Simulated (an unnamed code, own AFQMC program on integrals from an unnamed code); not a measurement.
# BH₄+ (triplet): AFQMC on the coupled-cluster ladder, 6-31G, part 2 of 2

unnamed code, Gaussian basis, and an in-house AFQMC program on its integrals; all values are calculated; 6-31G, frozen cores.

## (15) Phaseless AFQMC, single-determinant trial on UHF

It reads the integrals that the CCSD(T) run on this determinant wrote.

On the command line:

```console
afqmc ham --method phaseless --trial hf --walkers 400 --populations 1 --least-time 40 --time-step 0.005 --steps-per-block 20 --equilibration-blocks 112 --max-blocks 600 --target-error 0.00087 --factor-cut 1e-05 --start spin_pure --seed 9905 --taylor-order 6
```

What it wrote:

```text
orbitals 16  electrons 4 2  factors 111 of 254
reference energy -26.41453611 Eh
CCSD correlation -0.06785941 Eh in 11 cycles, weight of the determinant in the CISD state 0.9524
energy of the start -26.414734 Eh
 block  time / (1/Eh)  mean weight  energy / Eh
     1     0.100  1.0000  -26.424962
     2     0.200  1.0001  -26.433814
     3     0.300  0.9999  -26.442318
     4     0.400  1.0004  -26.447772
     5     0.500  1.0006  -26.453759
     6     0.600  0.9999  -26.459635
     7     0.700  1.0001  -26.463890
     8     0.800  1.0004  -26.467952
     9     0.900  1.0009  -26.470206
    10     1.000  1.0000  -26.471761
    13     1.300  1.0002  -26.476158
    25     2.500  1.0001  -26.479836
    37     3.700  0.9999  -26.480394
    49     4.900  0.9994  -26.481491
    61     6.100  1.0004  -26.489672
    73     7.300  1.0000  -26.484372
    85     8.500  1.0006  -26.480167
    97     9.700  1.0004  -26.484538
   109    10.900  0.9996  -26.486873
   121    12.100  0.9998  -26.481448
   133    13.300  1.0005  -26.485106
   145    14.500  1.0002  -26.487985
   157    15.700  1.0006  -26.475949
   169    16.900  0.9999  -26.483202
   181    18.100  0.9994  -26.483860
   193    19.300  0.9990  -26.479570
   205    20.500  1.0012  -26.487382
   217    21.700  0.9970  -26.482886
   229    22.900  0.9998  -26.476086
   241    24.100  0.9998  -26.476627
   253    25.300  0.9999  -26.481698
   265    26.500  1.0009  -26.476836
   277    27.700  1.0001  -26.484183
   289    28.900  0.9998  -26.479159
   301    30.100  1.0002  -26.483305
   313    31.300  1.0006  -26.483224
   325    32.500  1.0001  -26.480918
   337    33.700  0.9999  -26.477253
   349    34.900  0.9998  -26.474830
   361    36.100  1.0008  -26.481202
   373    37.300  0.9994  -26.476007
   385    38.500  0.9996  -26.480669
   397    39.700  1.0003  -26.477302
   409    40.900  1.0005  -26.473428
   421    42.100  0.9990  -26.476625
   433    43.300  1.0002  -26.478073
   445    44.500  1.0005  -26.483349
   457    45.700  1.0001  -26.481204
   469    46.900  1.0009  -26.476324
   481    48.100  0.9990  -26.467105
   493    49.300  1.0000  -26.477681
   505    50.500  1.0010  -26.475236
blocks merged  error / Eh  count
     1  0.000227  400
     2  0.000302  200
     4  0.000383  100
     8  0.000482  50
    16  0.000609  25
    32  0.000781  12
energy -26.479026 +/- 0.000609 Eh
```

Hardware: 1 thread of Intel Xeon 6975P-C (Granite Rapids), shared host.

Energy -720.5310 ± 0.0166 eV. The run doesn't count as converged. Caveats: constraint bias not in the error; error not settled; halves of the run differ. The error still grows with block length (0.0131 to 0.0213 eV), so the bar may be too small.

## (16) Free-projection AFQMC, CISD trial on UHF

It reads the integrals that the CCSD(T) run on this determinant wrote.

On the command line:

```console
afqmc ham --method free --trial cisd --walkers 200 --time-step 0.03 --max-blocks 80 --target-error 0.00029 --factor-cut 1e-05 --seed 5902 --times 0,0.3,0.6,1.2,1.8,2.4,3.6,4.8,6 --taylor-order 8
```

What it wrote:

```text
orbitals 16  electrons 4 2  factors 111 of 254
reference energy -26.41453611 Eh
CCSD correlation -0.06785941 Eh in 11 cycles, weight of the determinant in the CISD state 0.9524
repeat  energy at the last time / Eh  error
    10  -26.483884  0.000141
    20  -26.483964  0.000099
    30  -26.483975  0.000067
time / (1/Eh)  energy / Eh  error  mean overlap
  0.00  -26.482377  0.000017  1.0498
  0.30  -26.483078  0.000021  1.0510
  0.60  -26.483454  0.000030  1.0461
  1.20  -26.483667  0.000038  1.0477
  1.80  -26.483806  0.000033  1.0423
  2.40  -26.483815  0.000044  1.0444
  3.60  -26.483837  0.000059  1.0584
  4.80  -26.483857  0.000055  1.0470
  6.00  -26.483972  0.000065  1.0263
energy -26.483972 +/- 0.000065 Eh
```

Energy -720.6656 ± 0.0018 eV. Caveats: remainder of the start not in the error.

## (17) Phaseless AFQMC, first-order trial on UHF (settings varied)

It reads the integrals that the CCSD(T) run on this determinant wrote.

On the command line:

```console
afqmc ham --method phaseless --trial mp1 --walkers 10 --populations 1 --least-time 40 --time-step 0.04 --steps-per-block 5 --equilibration-blocks 50 --max-blocks 300 --target-error 0.00058 --factor-cut 1e-06 --start spin_pure --seed 8563 --taylor-order 6
```

What it wrote:

```text
orbitals 16  electrons 4 2  factors 121 of 254
reference energy -26.41453611 Eh
CCSD correlation -0.06785941 Eh in 11 cycles, weight of the determinant in the CISD state 0.9524
energy of the start -26.464592 Eh
 block  time / (1/Eh)  mean weight  energy / Eh
     1     0.200  0.9877  -26.470189
     2     0.400  1.0115  -26.469962
     3     0.600  0.9866  -26.475977
     4     0.800  1.0120  -26.475735
     5     1.000  0.9982  -26.474726
     6     1.200  0.9810  -26.476975
     7     1.400  1.0188  -26.476473
     8     1.600  1.0043  -26.481510
     9     1.800  1.0112  -26.476246
    10     2.000  1.0069  -26.475079
    15     3.000  0.9879  -26.477955
    22     4.400  1.0009  -26.486851
    29     5.800  0.9900  -26.484347
    36     7.200  0.9798  -26.495820
    43     8.600  1.0029  -26.482345
    50    10.000  1.0254  -26.486103
    57    11.400  0.9995  -26.476463
    64    12.800  1.0158  -26.478049
    71    14.200  1.0068  -26.478778
    78    15.600  0.9915  -26.492191
    85    17.000  0.9637  -26.479484
    92    18.400  1.0143  -26.478394
    99    19.800  0.9651  -26.483895
   106    21.200  1.0286  -26.475176
   113    22.600  0.9235  -26.486012
   120    24.000  1.0000  -26.467257
   127    25.400  1.0065  -26.480012
   134    26.800  0.9805  -26.482186
   141    28.200  0.9904  -26.480158
   148    29.600  1.0055  -26.497979
   155    31.000  0.9920  -26.494283
   162    32.400  0.9945  -26.476966
   169    33.800  0.9955  -26.482476
   176    35.200  1.0170  -26.481051
   183    36.600  1.0258  -26.478713
   190    38.000  1.0249  -26.480570
   197    39.400  1.0324  -26.480756
   204    40.800  1.0277  -26.472847
   211    42.200  0.9844  -26.481988
   218    43.600  0.9995  -26.485789
   225    45.000  1.0264  -26.476598
   232    46.400  1.0200  -26.480207
   239    47.800  1.0009  -26.475847
   246    49.200  0.9677  -26.486434
   253    50.600  1.0244  -26.482137
   260    52.000  0.9949  -26.483967
   267    53.400  1.0000  -26.482217
   274    54.800  0.9491  -26.477977
   281    56.200  1.0354  -26.480054
   288    57.600  0.9585  -26.503698
blocks merged  error / Eh  count
     1  0.000383  240
     2  0.000476  120
     4  0.000567  60
     8  0.000522  30
    16  0.000555  15
energy -26.481706 +/- 0.000567 Eh
```

Hardware: 1 thread of Intel Xeon 6975P-C (Granite Rapids), shared host.

Energy -720.6039 ± 0.0154 eV. Caveats: constraint bias not in the error.

## (18) Free-projection AFQMC, CID trial on UHF (settings varied)

It reads the integrals that the CCSD(T) run on this determinant wrote.

On the command line:

```console
afqmc ham --method free --trial cid --walkers 50 --time-step 0.05 --max-blocks 30 --target-error 0.00058 --factor-cut 0.001 --seed 5750 --times 0,0.05,0.1,0.15 --taylor-order 8
```

What it wrote:

```text
orbitals 16  electrons 4 2  factors 72 of 254
reference energy -26.41453611 Eh
CCSD correlation -0.06786097 Eh in 11 cycles, weight of the determinant in the CISD state 0.9524
repeat  energy at the last time / Eh  error
    10  -26.482859  0.000153
    20  -26.482759  0.000106
    30  -26.482839  0.000081
time / (1/Eh)  energy / Eh  error  mean overlap
  0.00  -26.482437  0.000032  1.0453
  0.05  -26.482603  0.000039  1.0463
  0.10  -26.482739  0.000071  1.0461
  0.15  -26.482839  0.000081  1.0476
energy -26.482839 +/- 0.000081 Eh
```

Energy -720.6348 ± 0.0022 eV. Caveats: remainder of the start not in the error.

## (19) All levels side by side

The full CI on restricted orbitals is not used as the yardstick for these unrestricted rows.

On the UHF determinant, counted from CCSDTQ (a yardstick, not exact):

```tsv
level	energy (eV)	from CCSDTQ (kJ/mol)	statistical error (kJ/mol)
HF	-718.7761	+182.0	
MP2	-720.1079	+53.5	
CCSD	-720.6227	+3.8	
CCSD(T)	-720.6500	+1.2	
CCSDT(Q)	-720.6622	0.0	
CCSDTQ	-720.6624	0.0	
Free-projection AFQMC, CISD trial, step 0.03, 200 walkers	-720.6656	-0.3	0.2
Phaseless AFQMC, first-order trial, step 0.04, 10 walkers	-720.6039	+5.6	1.5
```

The functionals' totals stand on their own zeros and serve differences with other points: PBE -723.665 eV; r2SCAN -724.366 eV; PBE0 -723.747 eV; B3LYP -725.220 eV; wB97M-V -723.819 eV; B2PLYP -723.256 eV.

## (20) Results

The summary covers parts 1 to 2.

| quantity | value |
| --- | --- |
| CCSD(T) on UHF from CCSDTQ | +1.2 kJ/mol |
| Free-projection AFQMC, CISD trial on UHF from CCSDTQ | -0.3 ± 0.2 kJ/mol |

What this shows: Free projection has no constraint; at the last time it gives -0.3 ± 0.2 kJ/mol, and from a start that isn't spin pure other spins can mix in. Error bars are statistical and leave out the constraint, the time step and what remains of the start.
